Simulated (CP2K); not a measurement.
**C4H5 (SMILES [CH]=C1CC1), run twice**

Wanted: a single-point energy of C4H5, PM3.

The calculation is run with CP2K 2026.2.

7 further runs of the same task are left out: 3 that didn't finish, 4 set aside as unsound or not needed.

## Step 1: The molecule

C4H5: 9 atoms, total charge 0, spin state doublet. As SMILES, `[CH]=C1CC1`. The shape is that of a GFN2-xTB optimisation.

Bond lengths: C1–C2 1.262 Å, C2–C3 1.483 Å, C2–C4 1.514 Å, C3–C4 1.499 Å, C1–H5 1.059 Å, C3–H6 1.081 Å, C3–H7 1.081 Å, C4–H8 1.080 Å, C4–H9 1.080 Å. Some angles: C1–C2–C3 148.4°, C1–C2–C4 151.6°, C3–C2–C4 60.0°, C2–C3–C4 61.0°, C2–C4–C3 59.0°, C2–C1–H5 144.3°, C2–C3–H6 117.5°, C2–C3–H7 117.4°, C4–C3–H6 118.5°, C4–C3–H7 118.5°.

## Step 2: Try one

mol.inp reads:

```
&force_eval
  method QUICKSTEP
  &dft
    multiplicity 2
    uks T
    &qs
      method PM3
      eps_default 1.0E-10
      &se
        &coulomb
          cutoff [angstrom] 50
          rc_range [angstrom] 0
        &end coulomb
        &exchange
          cutoff [angstrom] 50
          rc_range [angstrom] 0
        &end exchange
      &end se
    &end qs
    &poisson
      periodic NONE
      poisson_solver ANALYTIC
    &end poisson
    &scf
      scf_guess ATOMIC
      EPS_SFC 1.0E-07
      max_scf 80
      added_mos 4
      &diagonalization
        algorithm STANDARD
      &end diagonalization
      &mixing
        method DIRECT_P_MIXING
        alpha 0.4
      &end mixing
    &end scf
    &print
      &moments
        periodic F
        reference COM
        max_moment 1
      &end moments
      &mo ON
        energies T
        occupation_numbers T
        ndigits 6
        &each
          qs_scf 0
        &end each
        add_last NUMERIC
      &end mo
      &hirshfeld OFF
      &end hirshfeld
    &end print
  &end dft
  &subsys
    &cell
      abc 11.6 11.1 11.2
      periodic NONE
    &end cell
    &coord
      C      4.929085     6.913760     4.481385
      C      5.543635     6.162880     5.287655
      C      6.808385     5.823780     5.983485
      C      5.590505     4.988100     6.241505
      H      3.993075     7.097720     4.020705
      H      7.606925     5.402340     5.389055
      H      7.145045     6.497140     6.759515
      H      5.529205     4.002280     5.804995
      H      5.066705     5.100770     7.179295
    &end coord
  &end subsys
&end force_eval

&global
  project mol
  run_type ENERGY
  print_level MEDIUM
&end global
```

Launch:

```bash
$ OMP_NUM_THREADS=1 cp2k.psmp -i mol.inp -o mol.out
```

The log of the run:

```text
Possible matches for unknown keyword

 EPS_SFC

   keyword EPS_SCF in section %__ROOT__%FORCE_EVAL%DFT%SCF score:  108
   keyword EPS_SCF in section %__ROOT__%FORCE_EVAL%DFT%XAS%SCF score:  108
   keyword EPS_LUMO in section %__ROOT__%FORCE_EVAL%DFT%SCF score:  106
   keyword EPS_DIIS in section %__ROOT__%FORCE_EVAL%DFT%SCF score:  106
   keyword EPS_LUMO in section %__ROOT__%FORCE_EVAL%DFT%XAS%SCF score:  106

 *******************************************************************************
 *   ___                                                                       *
 *  /   \                                                                      *
 * [ABORT]                                                                     *
 *  \___/             found an unknown keyword EPS_SFC in section SCF          *
 *    |                                                                        *
 *  O/|                                                                        *
 * /| |                                                                        *
 * / \                                               input/input_parsing.F:253 *
 *******************************************************************************

 ===== Routine Calling Stack =====

            5 section_vals_parse
            4 section_vals_parse
            3 section_vals_parse
            2 section_vals_parse
            1 read_input
```

Wall time 1.3 s (1 thread of Intel Xeon Platinum 8488C (Sapphire Rapids), shared host); peak memory 0.16 GiB.

## Step 3: What went wrong

The program refused the input.

The telling line is `\___/             found an unknown keyword EPS_SFC in section SCF`. What is wrong: the input text is malformed or holds a word that the program doesn't know.

## Step 4: The mended input

Edit mol.inp of step 2 so:

```diff
@@ -1,6 +1,11 @@
+&global
+  project mol
+  run_type ENERGY
+  print_level MEDIUM
+&end global
 &force_eval
-  method QUICKSTEP
+  method QS
   &dft
     multiplicity 2
-    uks T
+    lsd T
     &qs
@@ -25,3 +30,3 @@
       scf_guess ATOMIC
-      EPS_SFC 1.0E-07
+      eps_scf 1.0E-07
       max_scf 80
@@ -73,7 +78 @@
 &end force_eval
-
-&global
-  project mol
-  run_type ENERGY
-  print_level MEDIUM
-&end global
```

Launch:

```bash
$ OMP_NUM_THREADS=1 cp2k.psmp -i mol.inp -o mol.out
```

The log of the run:

```text
CP2K| version string:                                       CP2K version 2026.2
[...]
 GLOBAL| Method name                                                        CP2K
[...]
 GLOBAL| Run type                                                         ENERGY
[...]
                             - Atoms:                                          9
[...]
                             - Spherical basis functions:                     21
[...]
 Number of electrons:                                                         11
[...]
     1 P_Mix/Diag. 0.40E+00    0.0     0.37660047       -13.6875356620 -1.37E+01
[...]
    33 DIIS/Diag.  0.90E-07    0.0     0.00000009       -20.1136756183 -1.88E-13
  *** SCF run converged in    33 steps ***
  Core-core repulsion energy [eV]:                           1216.50651805585562
  Core Hamiltonian energy [eV]:                              -819.71278645034386
  Two-electron integral energy [eV]:                        -1888.22935924253079
  Electronic energy [eV]:                                   -1763.82746607160925
  Total energy [eV]:                                         -547.32094801575374
  Atomic reference energy [eV]:                               551.22501964571507
  Heat of formation [kcal/mol]:                                90.03003769494735
[...]
 SE_DIPOLE| Moment [Debye]          0.21374588       0.73326598      -0.51444222
 SE_DIPOLE| Derivative [a.u.]       0.00000000       0.00000000       0.00000000
 ENERGY| Total FORCE_EVAL ( QS ) energy [hartree]            -20.113675618297616
[...]
```

Run time: 1.4 s. Hardware: 1 thread of Intel Xeon Platinum 8488C (Sapphire Rapids), shared host; peak memory 0.19 GiB.

## Step 5: Results

At PM3:

| quantity | value |
| --- | --- |
| total energy | -20.11368 Eh |
| dipole moment | 0.92 D |
| HOMO energy (highest over α and β) | -9.34 eV |
| LUMO energy (lowest over α and β) | 0.25 eV |
| heat of formation | 90.0 kcal/mol |
